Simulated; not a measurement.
## Tetragonal perovskite BaTiO3 (room-temperature form, which distorts further on cooling): smallest direct gap on the k points sampled by level of theory

No measured gap is used here.

| level (code) | value (eV) | cell (Å³/atom) |
|---|---|---|
| LDA+SOC | 2.09 | 12.87 |
| BLYP | 2.24 | 12.87 |
| PBE+SOC | 2.17 | 12.87 |
| PBEsol+SOC | 2.13 | 12.87 |
| RPBE | 2.25 | 12.87 |
| r²SCAN+SOC | 2.54 | 12.87 |
| B3LYP (VWN-RPA form) | 4.29 | 13.61 |
| dielectric-dependent PBE hybrid | 3.58 | 12.87 |
| HSE06+SOC | 3.58 | 12.87 |
| PBE0 | 4.36 | 12.87 |
| r²SCAN0 | 4.66 | 12.87 |
| Hartree–Fock | 12.34 | 12.87 |

At these levels the smallest gap is indirect and lower: LDA+SOC 1.78, BLYP 1.89, PBE+SOC 1.87, PBEsol+SOC 1.82, RPBE 1.90, r²SCAN+SOC 2.22, B3LYP (VWN-RPA form) 3.65, dielectric-dependent PBE hybrid 3.25, HSE06+SOC 3.29, PBE0 4.04, r²SCAN0 4.34, Hartree–Fock 12.14 eV. Computed values are for a static lattice. Levels without +SOC have no spin–orbit coupling; where heavier elements are present it shifts gaps, mostly down, and can invert bands.  The dielectric-dependent PBE hybrid took an exact-exchange fraction of 0.163 (1/ε∞ as computed). B3LYP (VWN-RPA form): the relaxation could not lower the start's symmetry, so the cell can be a saddle point above a distorted one. All values but B3LYP's are at the measured room-temperature cell (a = 3.994 Å, c = 4.034 Å), with atoms relaxed with PBEsol. B3LYP (VWN-RPA form) is at the level's own equilibrium cell, which is far more elongated (a = 3.961 Å, c = 4.339 Å), so its gap differs from the others by structure as well as by functional. Cutoffs and k meshes differ between the levels. The program's density-functional and Hartree–Fock values are scalar-relativistic unless marked +SOC, with PAW data made under PBE.

The program is an electronic-structure code.
